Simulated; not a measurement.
# A relaxation, step by step

CH$_{4}$FNO, singlet, PBE0-D4/def2-TZVP. Settings:

```yaml
hamiltonian: {xc: pbe0, dispersion: d4}
relax: {f_tol: 0.005, max_steps: 200}
```

Start, a step off a saddle point along its unstable mode:

```xyz
8
angstrom
H -1.2969 -0.3661 0.5309
O -0.5095 -1.3081 0.0697
C 0.4709 -0.6403 -0.2850
H 1.3129 -1.1793 -0.7222
N 0.5011 0.6772 -0.1414
H -0.1964 1.0076 0.2071
F -1.6093 0.6331 0.7885
H 1.3271 1.1760 -0.4477
```

```json
{"step": "1", "energy less the last (meV)": "1386.3", "largest force component (eV/Å)": "12.482"}
{"step": "2", "energy less the last (meV)": "204.4", "largest force component (eV/Å)": "1.610"}
{"step": "3", "energy less the last (meV)": "122.1", "largest force component (eV/Å)": "0.840"}
{"step": "4", "energy less the last (meV)": "40.3", "largest force component (eV/Å)": "0.712"}
{"step": "5 (rejected trial)", "energy less the last (meV)": "89.2", "largest force component (eV/Å)": "2.478"}
{"step": "6", "energy less the last (meV)": "5.5", "largest force component (eV/Å)": "0.272"}
{"step": "7", "energy less the last (meV)": "1.8", "largest force component (eV/Å)": "0.334"}
{"step": "8 (rejected trial)", "energy less the last (meV)": "5.6", "largest force component (eV/Å)": "0.272"}
{"step": "9", "energy less the last (meV)": "0.1", "largest force component (eV/Å)": "0.046"}
{"step": "10", "energy less the last (meV)": "0.0", "largest force component (eV/Å)": "0.009"}
{"step": "11", "energy less the last (meV)": "0.0", "largest force component (eV/Å)": "0.005"}
{"step": "12", "energy less the last (meV)": "0.0", "largest force component (eV/Å)": "0.002"}
```

Step 4, positions (Å) and forces (eV/Å):

| atom | x | y | z | Fx | Fy | Fz |
| --- | --- | --- | --- | --- | --- | --- |
| H1 | -1.426 | -0.308 | 0.595 | -0.524 | 0.579 | 0.301 |
| O2 | -0.470 | -1.308 | 0.052 | 0.161 | 0.224 | -0.044 |
| C3 | 0.517 | -0.663 | -0.308 | -0.336 | -0.332 | 0.108 |
| H4 | 1.372 | -1.183 | -0.749 | 0.179 | 0.011 | -0.078 |
| N5 | 0.622 | 0.654 | -0.197 | -0.332 | 0.150 | 0.165 |
| H6 | -0.185 | 1.139 | 0.218 | 0.498 | 0.001 | -0.221 |
| F7 | -1.879 | 0.536 | 0.896 | 0.427 | -0.712 | -0.274 |
| H8 | 1.448 | 1.133 | -0.507 | -0.073 | 0.080 | 0.042 |

Step 10, positions (Å) and forces (eV/Å):

```json
{"atom": "H1", "x": "-1.515", "y": "-0.314", "z": "0.634", "Fx": "-0.001", "Fy": "0.004", "Fz": "0.001"}
{"atom": "O2", "x": "-0.457", "y": "-1.307", "z": "0.047", "Fx": "0.009", "Fy": "-0.004", "Fz": "-0.003"}
{"atom": "C3", "x": "0.522", "y": "-0.668", "z": "-0.311", "Fx": "-0.008", "Fy": "-0.008", "Fz": "-0.002"}
{"atom": "H4", "x": "1.393", "y": "-1.172", "z": "-0.757", "Fx": "0.000", "Fy": "0.003", "Fz": "0.002"}
{"atom": "N5", "x": "0.646", "y": "0.656", "z": "-0.208", "Fx": "0.006", "Fy": "-0.005", "Fz": "-0.003"}
{"atom": "H6", "x": "-0.117", "y": "1.189", "z": "0.193", "Fx": "-0.001", "Fy": "0.002", "Fz": "0.001"}
{"atom": "F7", "x": "-1.950", "y": "0.497", "z": "0.923", "Fx": "-0.005", "Fy": "0.004", "Fz": "0.003"}
{"atom": "H8", "x": "1.478", "y": "1.120", "z": "-0.521", "Fx": "-0.001", "Fy": "0.005", "Fz": "0.001"}
```

Step 11, positions (Å) and forces (eV/Å):

```
atom       x       y       z      Fx      Fy      Fz
  H1  -1.517  -0.313   0.635   0.001  -0.002  -0.001
  O2  -0.456  -1.308   0.046  -0.001  -0.002   0.000
  C3   0.523  -0.669  -0.312  -0.003  -0.003   0.001
  H4   1.394  -1.172  -0.757   0.000   0.001   0.000
  N5   0.646   0.656  -0.208   0.005   0.003  -0.002
  H6  -0.117   1.187   0.193   0.000   0.002   0.000
  F7  -1.951   0.498   0.924  -0.001   0.001   0.001
  H8   1.478   1.121  -0.521  -0.002   0.001   0.001
```

Last step (12):

H1  (-1.517, -0.313, 0.635)
O2  (-0.457, -1.308, 0.046)
C3  (0.523, -0.668, -0.311)
H4  (1.394, -1.172, -0.757)
N5  (0.646, 0.656, -0.208)
H6  (-0.116, 1.188, 0.193)
F7  (-1.952, 0.497, 0.924)
H8  (1.478, 1.121, -0.521)
(Å)

Hardware: 2 CPU threads of an Intel Xeon 6975P-C, shared host. Wall time about 15 s.
